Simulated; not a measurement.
Born–Oppenheimer molecular dynamics of C$_{3}$H$_{9}$NO (14 atoms, charge 0, multiplicity 1). It starts from a relaxed structure.

Theory: UKS BLYP/6-31G.

```yaml
ensemble: NVT, Langevin thermostat
time_step: 0.5 fs
steps_asked: 266
set_temperature: 400 K
friction: 0.02 /fs
seed: 680960
```

Frames 2.5 fs apart, positions in Å.

Velocities at 80 fs (Å/ps):

```
C 11.49 -12.15 6.57
C -8.36 -10.71 -2.69
O -8.93 1.66 -3.07
C -5.23 2.56 6.54
N 0.18 -6.12 -0.40
H -9.27 -25.86 27.41
H -29.75 13.67 17.79
H 12.51 -3.33 23.06
H 14.83 -8.90 6.83
H -17.81 -34.84 8.27
H -15.74 -38.94 15.91
H -1.93 7.45 15.29
H 10.93 12.89 -13.59
H 27.25 -4.46 7.54
```

```xyz
14
Properties=species:S:1:pos:R:3 time_fs=80 energy_less_start_eV=0.527 T=524
C -2.094 -0.600 -1.065
C -0.597 -0.808 -0.654
O -0.250 0.292 0.298
C 1.140 0.030 0.939
N 1.635 1.155 1.760
H -2.433 -1.349 -1.850
H -2.378 0.405 -1.525
H -2.680 -0.698 -0.094
H 0.076 -0.769 -1.540
H -0.494 -1.710 -0.091
H 1.083 -0.924 1.501
H 1.881 0.072 0.150
H 1.160 1.421 2.618
H 1.637 1.916 1.088
14
Properties=species:S:1:pos:R:3 time_fs=82.5 energy_less_start_eV=0.626 T=480
C -2.067 -0.625 -1.050
C -0.615 -0.829 -0.660
O -0.272 0.294 0.290
C 1.125 0.034 0.958
N 1.635 1.136 1.756
H -2.457 -1.399 -1.748
H -2.416 0.404 -1.449
H -2.634 -0.701 -0.077
H 0.102 -0.802 -1.524
H -0.539 -1.815 -0.071
H 1.057 -1.003 1.530
H 1.886 0.059 0.165
H 1.178 1.456 2.594
H 1.720 1.935 1.116
14
Properties=species:S:1:pos:R:3 time_fs=85 energy_less_start_eV=0.675 T=444
C -2.049 -0.643 -1.037
C -0.631 -0.853 -0.660
O -0.291 0.293 0.280
C 1.111 0.034 0.981
N 1.635 1.119 1.750
H -2.454 -1.436 -1.631
H -2.395 0.345 -1.353
H -2.597 -0.716 -0.092
H 0.106 -0.836 -1.492
H -0.574 -1.878 -0.096
H 1.027 -0.988 1.516
H 1.897 -0.020 0.148
H 1.173 1.483 2.592
H 1.815 1.969 1.155
14
Properties=species:S:1:pos:R:3 time_fs=87.5 energy_less_start_eV=0.689 T=415
C -2.034 -0.656 -1.014
C -0.643 -0.878 -0.657
O -0.305 0.289 0.276
C 1.098 0.029 0.994
N 1.635 1.112 1.738
H -2.458 -1.500 -1.581
H -2.336 0.323 -1.294
H -2.591 -0.754 -0.080
H 0.106 -0.883 -1.458
H -0.584 -1.857 -0.146
H 1.010 -0.898 1.495
H 1.861 -0.125 0.161
H 1.158 1.471 2.588
H 1.917 1.954 1.220
14
Properties=species:S:1:pos:R:3 time_fs=90 energy_less_start_eV=0.689 T=427
C -2.032 -0.668 -0.987
C -0.649 -0.897 -0.654
O -0.317 0.283 0.276
C 1.091 0.025 0.993
N 1.631 1.110 1.726
H -2.466 -1.534 -1.567
H -2.255 0.349 -1.317
H -2.605 -0.778 -0.028
H 0.109 -0.911 -1.455
H -0.590 -1.840 -0.172
H 0.965 -0.855 1.544
H 1.774 -0.229 0.199
H 1.139 1.416 2.570
H 2.030 1.918 1.284
14
Properties=species:S:1:pos:R:3 time_fs=92.5 energy_less_start_eV=0.594 T=481
C -2.042 -0.686 -0.963
C -0.648 -0.906 -0.648
O -0.322 0.278 0.275
C 1.077 0.030 0.983
N 1.623 1.108 1.711
H -2.477 -1.529 -1.581
H -2.188 0.361 -1.396
H -2.619 -0.786 0.008
H 0.116 -0.919 -1.479
H -0.577 -1.891 -0.146
H 0.889 -0.875 1.651
H 1.704 -0.342 0.204
H 1.123 1.347 2.549
H 2.157 1.885 1.313
14
Properties=species:S:1:pos:R:3 time_fs=95 energy_less_start_eV=0.581 T=435
C -2.065 -0.704 -0.938
C -0.629 -0.909 -0.638
O -0.323 0.274 0.275
C 1.054 0.031 0.978
N 1.614 1.107 1.697
H -2.483 -1.487 -1.607
H -2.145 0.303 -1.448
H -2.617 -0.765 0.010
H 0.085 -0.912 -1.512
H -0.535 -1.931 -0.115
H 0.816 -0.849 1.726
H 1.676 -0.449 0.160
H 1.100 1.314 2.542
H 2.255 1.826 1.345
14
Properties=species:S:1:pos:R:3 time_fs=97.5 energy_less_start_eV=0.538 T=450
C -2.095 -0.722 -0.922
C -0.602 -0.915 -0.619
O -0.319 0.273 0.274
C 1.029 0.018 0.973
N 1.604 1.105 1.683
H -2.504 -1.436 -1.632
H -2.130 0.208 -1.450
H -2.638 -0.719 0.003
H 0.027 -0.897 -1.529
H -0.471 -1.904 -0.081
H 0.761 -0.769 1.749
H 1.666 -0.491 0.162
H 1.085 1.317 2.540
H 2.301 1.748 1.353
14
Properties=species:S:1:pos:R:3 time_fs=100 energy_less_start_eV=0.567 T=396
C -2.119 -0.743 -0.918
C -0.578 -0.920 -0.593
O -0.313 0.273 0.267
C 1.003 -0.005 0.968
N 1.594 1.105 1.673
H -2.526 -1.432 -1.664
H -2.142 0.172 -1.458
H -2.687 -0.645 0.018
H -0.026 -0.864 -1.538
H -0.380 -1.828 -0.040
H 0.740 -0.703 1.739
H 1.670 -0.465 0.222
H 1.101 1.328 2.528
H 2.332 1.705 1.325
14
Properties=species:S:1:pos:R:3 time_fs=102.5 energy_less_start_eV=0.672 T=365
C -2.140 -0.770 -0.922
C -0.567 -0.920 -0.566
O -0.312 0.273 0.255
C 0.982 -0.023 0.963
N 1.583 1.102 1.667
H -2.554 -1.472 -1.685
H -2.182 0.211 -1.482
H -2.757 -0.607 0.008
H -0.057 -0.832 -1.548
H -0.292 -1.795 0.030
H 0.722 -0.713 1.768
H 1.693 -0.429 0.288
H 1.145 1.359 2.539
H 2.332 1.674 1.268
14
Properties=species:S:1:pos:R:3 time_fs=105 energy_less_start_eV=0.814 T=311
C -2.160 -0.787 -0.933
C -0.567 -0.910 -0.543
O -0.311 0.273 0.245
C 0.964 -0.029 0.976
N 1.571 1.095 1.663
H -2.564 -1.527 -1.669
H -2.218 0.233 -1.480
H -2.809 -0.604 -0.036
H -0.065 -0.806 -1.577
H -0.211 -1.781 0.093
H 0.701 -0.784 1.802
H 1.755 -0.425 0.286
H 1.196 1.411 2.563
H 2.297 1.648 1.234
14
Properties=species:S:1:pos:R:3 time_fs=107.5 energy_less_start_eV=0.833 T=318
C -2.175 -0.800 -0.951
C -0.576 -0.899 -0.533
O -0.311 0.278 0.231
C 0.956 -0.032 1.002
N 1.560 1.082 1.659
H -2.552 -1.613 -1.627
H -2.241 0.191 -1.441
H -2.831 -0.635 -0.100
H -0.057 -0.820 -1.558
H -0.175 -1.743 0.086
H 0.678 -0.839 1.794
H 1.790 -0.408 0.286
H 1.228 1.456 2.563
H 2.259 1.634 1.202
```

Of the whole run (133 fs, mean temperature of the second half 428 K): A run of 0.13 ps of so small a system gives no equilibrium averages. Limits of this set-up: no polarisation functions.

Time of the run: 17 min on 2 threads of Arm Neoverse N1, on a shared host, peak memory 0.15 GiB.
